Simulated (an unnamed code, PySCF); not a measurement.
This unnamed-code input computes a CCSD(T)/cc-pVDZ energy:

Unnamed-code input:
```yaml
crystal:
  periodic: [false, false, false]
  atoms:
    - {symbol: N, position_ang: [0.01342490, -0.00536040, -0.32055228]}
    - {symbol: O, position_ang: [1.05220958, 0.29165239, 0.17971679]}
    - {symbol: O, position_ang: [-1.06395637, -0.28696204, 0.10076646]}
basis:
  gaussian:
    orbitals: cc-pVDZ
magnetization: {spin_polarized: true, initial_magnetization: 1}
correlation: {method: ccsd_t, electrons: outside_noble_gas}
```

Task: Write an input for the same energy in PySCF and say what it gives.

Result: 
```python
from pyscf import gto, scf, mp, cc as ccmod

mol = gto.M(
    atom='''
    N     0.01342490   -0.00536040   -0.32055228
    O     1.05220958    0.29165239    0.17971679
    O    -1.06395637   -0.28696204    0.10076646
    ''',
    basis='cc-pvdz',
    charge=0,
    spin=1,
    verbose=4,
)

mf = scf.UHF(mol)
mf.conv_tol = 1e-10
mf.max_cycle = 100
mf.kernel()
mo, _, stable, _ = mf.stability(return_status=True)
if not stable:
    mf.kernel(mf.make_rdm1(mo, mf.mo_occ))
mp2 = mp.MP2(mf, frozen=3).run()
cc = ccmod.CCSD(mf, frozen=3)
cc.max_cycle = 100
cc.kernel()
et = cc.ccsd_t()
print(f'E(CCSD(T)) = {cc.e_tot + et:.9f}')
```
It gives -204.60367 Eh, and the unnamed code -204.60367 Eh, a difference of 0.00 mEh.

It need not be the lowest isomer of its formula.
